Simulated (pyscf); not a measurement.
Single points on ωB97X-D3(BJ)/def2-SVP structures (PySCF, gas phase).

Q: What is the homolytic dissociation enthalpy (298 K, ωB97M-D3(BJ)/def2-TZVP) of the H–O bond of H₃C–CH=CH–OH (SMILES CC=CO), to H₃C–CH•–CH=O + H•?

A: H–O to H₃C–CH•–CH=O + H•: 78.9 kcal/mol. The 7 functionals that were run give +73.7 (r²SCAN) to +80.4 kcal/mol (M06-2X). The radicals are drawn with the spin at the cut bond; how far it spreads was not checked. Other isomers of H₃C–CH•–CH=O were not searched in full and may lie lower.
